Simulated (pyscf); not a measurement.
Thermochemistry of product channels of `[CH3][In]` [singlet] + `[OH][SiH3]` on the singlet surface, in eV, from ωB97M-D3(BJ)/def2-TZVP energies (ideal gas, 1 atm, RRHO with modes under 100 cm⁻¹ raised to 100, one conformer, R ln 2 for chiral ones without a mode under 150 cm⁻¹). Optimised with ωB97X-D3(BJ)/def2-SVP in PySCF.

```
products                                 ΔE  ΔH(298 K)  ΔG(298 K)  ΔG(900 K)
------------------------------------  -----  ---------  ---------  ---------
`[CH3][InH][O][SiH3]`                     ?      -0.59      -0.16      +0.65
`[CH3][InH][SiH2][OH]`                    ?      -0.02      +0.41      +1.20
`[SiH3][O][In]` [singlet] + `[CH4]`   -1.68      -1.64      -1.56      -1.39
`[OH][In]` [singlet] + `[CH3][SiH3]`  -0.34      -0.33      -0.32      -0.29
`[CH3][In]([OH])[SiH3]`                   ?      +0.32      +0.73      +1.48
```

Question: Some entries are withheld; supply them.

Answer: 
- `[CH3][InH][O][SiH3]`, ΔE: -0.56
- `[CH3][InH][SiH2][OH]`, ΔE: -0.04
- `[CH3][In]([OH])[SiH3]`, ΔE: +0.28

The channel to H₃C–InH–O–SiH₃ turns unfavourable between 298 and 1200 K (ΔG from -0.16 eV to +1.02 eV).

These are energies of the channels, which say nothing of barriers. Elements past Kr carry the def2 core potentials, without spin-orbit coupling.
